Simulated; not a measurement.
The input, for the program:

```yaml
crystal:
  periodic: [false, false, false]
  atoms:
    - {symbol: C, position_ang: [0.000000, 0.000000, 3.420683]}
    - {symbol: Al, position_ang: [0.000000, 0.000000, -0.750317]}
    - {symbol: C, position_ang: [0.000000, 0.000000, -2.670367]}
basis:
  gaussian: {orbitals: cc-pVDZ}
magnetization: {spin_polarized: false, initial_magnetization: 1}
correlation: {method: fic_mrcisd_q, electrons: outside_noble_gas, active_space: {window: {electrons: 9, orbitals: 9}}}
```

```sh
$ dft run in.yaml --threads 1 --pin off --events-out ev --progress --plain --max-ram 2393MiB
```

Output:

```
448 factors; integrals over basis functions are off by at most 6.2e-4 eV
mean field evaluation 1: about -8592.0216 eV, gradient 5.7e1 eV
mean field evaluation 2: about -8592.0246 eV, gradient 5.7e1 eV
mean field evaluation 4: about -8479.4531 eV, gradient 1.3e2 eV
mean field evaluation 8: about -8621.9736 eV, gradient 5.9e0 eV
mean field evaluation 16: about -8630.1022 eV, gradient 2.0e-6 eV
mean field evaluation 32: about -8630.4071 eV, gradient 2.5e-6 eV
mean field evaluation 64: about -8628.2091 eV, gradient 7.9e0 eV
mean field evaluation 96: about -8630.3616 eV, gradient 2.5e0 eV
mean field evaluation 128: about -8630.1022 eV, gradient 7.2e-3 eV
mean field evaluation 160: about -8630.4060 eV, gradient 1.4e-1 eV
...
contracted CI cycle   3: correlation -4.40085015 eV, -0.1617282598 hartree, residual 9.23e-1 eV
contracted CI cycle   4: correlation -4.42593907 eV, -0.1626502609 hartree, residual 4.80e-1 eV
contracted CI cycle   5: correlation -4.43341375 eV, -0.1629249501 hartree, residual 2.69e-1 eV
contracted CI cycle   6: correlation -4.43577593 eV, -0.1630117586 hartree, residual 1.64e-1 eV
contracted CI cycle   7: correlation -4.43643060 eV, -0.1630358173 hartree, residual 7.91e-2 eV
contracted CI cycle   8: correlation -4.43656076 eV, -0.1630406008 hartree, residual 3.38e-2 eV
contracted CI cycle   9: correlation -4.43658411 eV, -0.1630414590 hartree, residual 1.47e-2 eV
contracted CI cycle  10: correlation -4.43658856 eV, -0.1630416222 hartree, residual 6.39e-3 eV
contracted CI cycle  11: correlation -4.43658940 eV, -0.1630416533 hartree, residual 2.82e-3 eV
contracted CI cycle  12: correlation -4.43658954 eV, -0.1630416584 hartree, residual 1.22e-3 eV
state -8634.31711240 eV, -317.3053013304 hartree; corrected -8639.20788334 eV, -317.4850338475 hartree
state -8635.95923977 eV, -317.3656483980 hartree; corrected -8640.94439794 eV, -317.5488495819 hartree
the orbitals are reached from a further start. From the first start the search ends at -8634.31655281 eV, -317.3052807657 hartree
Total energy: -8640.94439794 eV, -317.5488495819 hartree
```

Ran on 1 thread of AMD EPYC 9R45, shared host: 42 s wall, 0.37 GiB peak host memory.
